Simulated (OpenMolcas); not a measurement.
# SiH3O (SMILES O[SiH2]), step by step

Wanted: the energy (UHF/STO-3G), then a single-point energy (CASSCF(3,3)/STO-3G), then a single-point energy (CASPT2(3,3)/STO-3G), then the energy (SC-NEVPT2(3,3)/STO-3G), then the energy (MRCI(3,3)/STO-3G) of SiH3O. 

Program for the calculation: OpenMolcas 26.06.

**1. The molecule**

The species is SiH3O (5 atoms), meant as a doublet with charge 0. As SMILES, `O[SiH2]`. The Si2–H4 distance was set to 2.917 Å, away from the relaxed value. At this shape a bond of the SMILES string is far longer than usual.

Bond lengths: O1–Si2 1.639 Å, O1–H3 0.952 Å, Si2–H5 1.448 Å. Angles: O1–Si2–H5 101.7°, Si2–O1–H3 122.7°.

**2. A single-point energy at UHF/STO-3G (run 1)**

Input file step1.inp:

```
>>> EXPORT MOLCAS_PRINT=2
&GATEWAY
BasLib=$CurrDir
Coord
5
bohr
O      3.40914341     0.30568399     2.39101944
Si     2.35962731     1.77156344    -0.12685165
H      3.72733549    -1.46480042     2.42189757
H     -2.35236887    -0.47919675    -1.89116232
H      2.28018323     4.36821721     0.73369184
Basis=STO-3G
Group=NoSym
&SEWARD
&SCF
UHF
Spin=2
Scramble=0.25
PrOrbitals=1 1
```

The basis set STO-3G is read from a file made from the Basis Set Exchange's data (not shown).

Started as:

```bash
$ export MOLCAS_MEM=1860
$ pymolcas step1.inp > step1.log
```

What it wrote:

```text
--- Start Module: gateway ---
[...]
--- Stop Module: gateway /rc=_RC_ALL_IS_WELL_ ---
--- Start Module: seward ---
[...]
      Basis functions           17
--- Stop Module: seward /rc=_RC_ALL_IS_WELL_ ---
--- Start Module: scf ---
[...]
       Convergence after  18 Iterations
[...]
::    Total SCF energy                               -361.0144969159
[...]
      Total spin, S                                     0.5254796879
[...]
      Total electronic charge=   25.000000
      Total            charge=   -0.000000
[...]
      Dipole Moment (debye):
      Origin of the operator (angstrom)=    1.3988    0.6407    0.4050
                   X=  1.2758E-01               Y= -9.6613E-01               Z= -3.8855E-01           Total=  1.0491E+00
      Quadrupole Moment (debye*angstrom):
[...]
--- Stop Module: scf /rc=_RC_ALL_IS_WELL_ ---
[...]
```

Run time: 1.6 s. Hardware: 1 thread of Arm Neoverse V2, shared host; peak memory 0.37 GiB.

**3. The energy at CASSCF(3,3)/STO-3G (run 2)**

Input file step2.inp:

```
&gateway
  baslib = $CurrDir
  coord
  5
  bohr
  O      3.40914341     0.30568399     2.39101944
  Si     2.35962731     1.77156344    -0.12685165
  H      3.72733549    -1.46480042     2.42189757
  H     -2.35236887    -0.47919675    -1.89116232
  H      2.28018323     4.36821721     0.73369184
  basis = STO-3G
  group = NoSym

&seward

&rasscf
  fileorb = $CurrDir/step1.UnaOrb
  spin = 2
  nactel = 3 0 0
  inactive = 11
  ras2 = 3
  orblisting = Nothing
  orbappear = Compact
```

The basis set STO-3G is read from a file made from the Basis Set Exchange's data (not shown).

Started as:

```bash
$ export MOLCAS_MEM=1860
$ pymolcas step2.inp > step2.log
```

What it wrote:

```text
--- Start Module: gateway ---
[...]
--- Stop Module: gateway /rc=_RC_ALL_IS_WELL_ ---
--- Start Module: seward ---
[...]
      Basis functions           17
--- Stop Module: seward /rc=_RC_ALL_IS_WELL_ ---
--- Start Module: rasscf ---
[...]
      Number of active orbitals                  3
[...]
      Spin quantum number                      0.5
[...]
      Active orbitals                            3
[...]
      Number of CSFs                             8
[...]
      Number of root(s) required                 1
[...]
      Convergence after 26 iterations
[...]
      printout of CI-coefficients larger than  0.05 for root  1
      energy=    -361.024316
      conf/sym  111     Coeff  Weight
             1  2u0   0.99043 0.98096
             8  0u2   0.13118 0.01721
      Natural orbitals and occupation numbers for root  1
      sym 1:   1.963445   0.999986   0.036569
      ************************************************************************************************************************
      *                                                    Final results                                                     *
[...]
::    RASSCF root number  1 Total energy:   -361.02431579
[...]
      Total electronic charge=   25.000000
      Total            charge=   -0.000000
[...]
      Dipole Moment (debye):
      Origin of the operator (angstrom)=    1.3988    0.6407    0.4050
                   X=  1.3050E-01               Y= -9.7306E-01               Z= -4.8462E-01           Total=  1.0949E+00
      Quadrupole Moment (debye*angstrom):
[...]
--- Stop Module: rasscf /rc=_RC_ALL_IS_WELL_ ---
[...]
```

Wall time 1.9 s (1 thread of Arm Neoverse V2, shared host); peak memory 0.37 GiB.

**4. A single-point energy at CASPT2(3,3)/STO-3G (run 3)**

Input file step3.inp:

```
* H3OSi CASPT2

&GATEWAY
 BASLIB = $CurrDir
 COORD
 5
 bohr
 O      3.40914341     0.30568399     2.39101944
 Si     2.35962731     1.77156344    -0.12685165
 H      3.72733549    -1.46480042     2.42189757
 H     -2.35236887    -0.47919675    -1.89116232
 H      2.28018323     4.36821721     0.73369184
 BASIS = STO-3G
 GROUP = NoSym

&SEWARD

&RASSCF
 FILEORB = $CurrDir/step2.RasOrb
 SPIN = 2
 NACTEL = 3 0 0
 INACTIVE = 11
 RAS2 = 3
 ORBLISTING = Nothing
 ORBAPPEAR = Compact

&CASPT2
 IMAGINARY = 0.1
 FROZEN = 6
```

The basis set STO-3G is read from a file made from the Basis Set Exchange's data (not shown).

Started as:

```bash
$ export MOLCAS_MEM=1860
$ pymolcas step3.inp > step3.log
```

What it wrote:

```text
--- Start Module: gateway ---
[...]
--- Stop Module: gateway /rc=_RC_ALL_IS_WELL_ ---
[...]
      Basis functions           17
[...]
--- Start Module: rasscf ---
[...]
      Number of active orbitals                  3
[...]
      Spin quantum number                      0.5
[...]
      Active orbitals                            3
[...]
      Number of CSFs                             8
[...]
      Number of root(s) required                 1
[...]
      Convergence after  4 iterations
[...]
      printout of CI-coefficients larger than  0.05 for root  1
      energy=    -361.024316
      conf/sym  111     Coeff  Weight
             1  2u0   0.99043 0.98096
             8  0u2   0.13118 0.01721
      Natural orbitals and occupation numbers for root  1
      sym 1:   1.963445   0.999986   0.036569
      ************************************************************************************************************************
      *                                                    Final results                                                     *
[...]
::    RASSCF root number  1 Total energy:   -361.02431579
[...]
      Total electronic charge=   25.000000
      Total            charge=   -0.000000
[...]
      Dipole Moment (debye):
      Origin of the operator (angstrom)=    1.3988    0.6407    0.4050
                   X=  1.3049E-01               Y= -9.7303E-01               Z= -4.8463E-01           Total=  1.0948E+00
      Quadrupole Moment (debye*angstrom):
[...]
--- Stop Module: rasscf /rc=_RC_ALL_IS_WELL_ ---
--- Start Module: caspt2 ---
[...]
 ###    WARNING: User changed nr of frozen orbitals.                         ###
 ###############################################################################
[...]
      E2 (Variational):          -0.0634116964
      Total energy:            -361.0877274904
[...]
      Reference weight:           0.97029
[...]
::    CASPT2 Root  1     Total energy:   -361.08772749
[...]
--- Stop Module: caspt2 /rc=_RC_ALL_IS_WELL_ ---
[...]
```

Wall time 1.6 s (1 thread of Arm Neoverse V2, shared host); peak memory 0.37 GiB.

**5. The energy at SC-NEVPT2(3,3)/STO-3G (run 4)**

Input file step4.input:

```
&GATEWAY
BASLIB
$CurrDir
COORD
5
bohr
O      3.40914341     0.30568399     2.39101944
Si     2.35962731     1.77156344    -0.12685165
H      3.72733549    -1.46480042     2.42189757
H     -2.35236887    -0.47919675    -1.89116232
H      2.28018323     4.36821721     0.73369184
BASIS
STO-3G
GROUP
NoSym
&SEWARD
&RASSCF
FILEORB
$CurrDir/step2.RasOrb
SPIN
2
NACTEL
3 0 0
INACTIVE
11
RAS2
3
ORBLISTING
Nothing
ORBAPPEAR
Compact
&CASPT2
SC-NEVPT2
FROZEN
6
```

The basis set STO-3G is read from a file made from the Basis Set Exchange's data (not shown).

Started as:

```bash
$ export MOLCAS_MEM=1860
$ pymolcas step4.input > step4.log
```

What it wrote:

```text
--- Start Module: gateway ---
[...]
--- Stop Module: gateway /rc=_RC_ALL_IS_WELL_ ---
[...]
      Basis functions           17
[...]
--- Start Module: rasscf ---
[...]
      Number of active orbitals                  3
[...]
      Spin quantum number                      0.5
[...]
      Active orbitals                            3
[...]
      Number of CSFs                             8
[...]
      Number of root(s) required                 1
[...]
      Convergence after  4 iterations
[...]
      printout of CI-coefficients larger than  0.05 for root  1
      energy=    -361.024316
      conf/sym  111     Coeff  Weight
             1  2u0   0.99043 0.98096
             8  0u2   0.13118 0.01721
      Natural orbitals and occupation numbers for root  1
      sym 1:   1.963445   0.999986   0.036569
      ************************************************************************************************************************
      *                                                    Final results                                                     *
[...]
::    RASSCF root number  1 Total energy:   -361.02431579
[...]
      Total electronic charge=   25.000000
      Total            charge=   -0.000000
[...]
      Dipole Moment (debye):
      Origin of the operator (angstrom)=    1.3988    0.6407    0.4050
                   X=  1.3049E-01               Y= -9.7303E-01               Z= -4.8463E-01           Total=  1.0948E+00
      Quadrupole Moment (debye*angstrom):
[...]
--- Stop Module: rasscf /rc=_RC_ALL_IS_WELL_ ---
--- Start Module: caspt2 ---
[...]
 ###    WARNING: User changed nr of frozen orbitals.                         ###
 ###############################################################################
[...]
      E2 (Variational):          -0.0613038075
[...]
      E2 (Variational):          -0.0612805502
      Total energy:            -361.0855963442
[...]
      Reference weight:           0.97238
[...]
::    SC-NEVPT2 Root  1     Total energy:   -361.08559634
[...]
--- Stop Module: caspt2 /rc=_RC_ALL_IS_WELL_ ---
[...]
```

Run time: 1.6 s. Hardware: 1 thread of Arm Neoverse V2, shared host; peak memory 0.37 GiB.

**6. The energy at MRCI(3,3)/STO-3G (run 5)**

Input file step5.inp:

```
>>> EXPORT MOLCAS_PRINT=2
&GATEWAY
BasLib=$CurrDir
Coord
5
bohr
O      3.40914341     0.30568399     2.39101944
Si     2.35962731     1.77156344    -0.12685165
H      3.72733549    -1.46480042     2.42189757
H     -2.35236887    -0.47919675    -1.89116232
H      2.28018323     4.36821721     0.73369184
Basis=STO-3G
Group=NoSym
&SEWARD
&RASSCF
FileOrb=$CurrDir/step2.RasOrb
Spin=2
Nactel=3 0 0
Inactive=11
Ras2=3
OrbListing=Nothing
OrbAppear=Compact
&MOTRA
LumOrb
Frozen=6
&GUGA
Electrons=13
Spin=2
Inactive=5
Active=3
CIAll=1
&MRCI
SDCI
```

The basis set STO-3G is read from a file made from the Basis Set Exchange's data (not shown).

Started as:

```bash
$ export MOLCAS_MEM=1860
$ pymolcas step5.inp > step5.log
```

What it wrote:

```text
--- Start Module: gateway ---
[...]
--- Stop Module: gateway /rc=_RC_ALL_IS_WELL_ ---
[...]
      Basis functions           17
[...]
      Number of active orbitals                  3
[...]
      Spin quantum number                      0.5
[...]
      Active orbitals                            3
[...]
      Number of CSFs                             8
[...]
      Number of root(s) required                 1
[...]
      Convergence after  4 iterations
[...]
      printout of CI-coefficients larger than  0.05 for root  1
      energy=    -361.024316
      conf/sym  111     Coeff  Weight
             1  2u0   0.99043 0.98096
             8  0u2   0.13118 0.01721
      Natural orbitals and occupation numbers for root  1
      sym 1:   1.963445   0.999986   0.036569
      ************************************************************************************************************************
      *                                                    Final results                                                     *
[...]
::    RASSCF root number  1 Total energy:   -361.02431579
[...]
      Dipole Moment (debye):
      Origin of the operator (angstrom)=    1.3988    0.6407    0.4050
                   X=  1.3049E-01               Y= -9.7303E-01               Z= -4.8463E-01           Total=  1.0948E+00
      Quadrupole Moment (debye*angstrom):
[...]
      *** WARNING: Default frozen orbitals is overwritten by user input.
      *** Default values:   3
[...]
--- Start Module: guga ---
[...]
--- Stop Module: guga /rc=_RC_ALL_IS_WELL_ ---
--- Start Module: mrci ---
[...]
       (But an ACPF correction will be computed)
       USE THE DEFAULT ACPF G-VALUE GFAC=  0.15384615384615385
[...]
                      CI ENERGY:  -361.10445535
[...]
                ACPF CORRECTION:    -0.00426542
[...]
      Total electronic charge=   25.000000
      Total            charge=    0.000000
[...]
     ACPF CORRECTION:     -0.00426542
[...]
  CI State   1     Total energy:   -361.10445535     QDav:     -0.00509022     QACPF:     -0.00426542
[...]
--- Stop Module: mrci /rc=_RC_ALL_IS_WELL_ ---
[...]
```

It took 1.8 s on 1 thread of Arm Neoverse V2, shared host; peak memory 0.37 GiB.

**7. Summary of results**

| quantity | value |
| --- | --- |
| run 1, UHF/STO-3G: total energy | -361.01450 Eh |
| run 1, UHF/STO-3G: dipole moment | 1.05 D |
| run 1, UHF/STO-3G: HOMO energy (highest over α and β) | -5.56 eV |
| run 1, UHF/STO-3G: LUMO energy (lowest over α and β) | 6.70 eV |
| run 1, UHF/STO-3G: ⟨S²⟩ | 0.802 |
| run 2, CASSCF(3,3)/STO-3G: total energy | -361.02432 Eh |
| run 2, CASSCF(3,3)/STO-3G: dipole moment (CASSCF density) | 1.09 D |
| run 3, CASPT2(3,3)/STO-3G: total energy | -361.08773 Eh |
| run 3, CASPT2(3,3)/STO-3G: dipole moment (CASSCF density) | 1.09 D |
| run 4, SC-NEVPT2(3,3)/STO-3G: total energy | -361.08560 Eh |
| run 4, SC-NEVPT2(3,3)/STO-3G: dipole moment (CASSCF density) | 1.09 D |
| run 5, MRCI(3,3)/STO-3G: total energy | -361.10446 Eh |
| run 5, MRCI(3,3)/STO-3G: dipole moment (CASSCF density) | 1.09 D |

Mulliken charges (run 1, UHF/STO-3G) run from -0.51 on O1 to +0.56 on Si2. Mulliken charges (run 2, CASSCF(3,3)/STO-3G) run from -0.51 on O1 to +0.57 on Si2. Mulliken charges (run 4, SC-NEVPT2(3,3)/STO-3G) of the CASSCF density run from -0.51 on O1 to +0.57 on Si2. Mulliken charges (run 5, MRCI(3,3)/STO-3G) of the CASSCF density run from -0.51 on O1 to +0.57 on Si2.
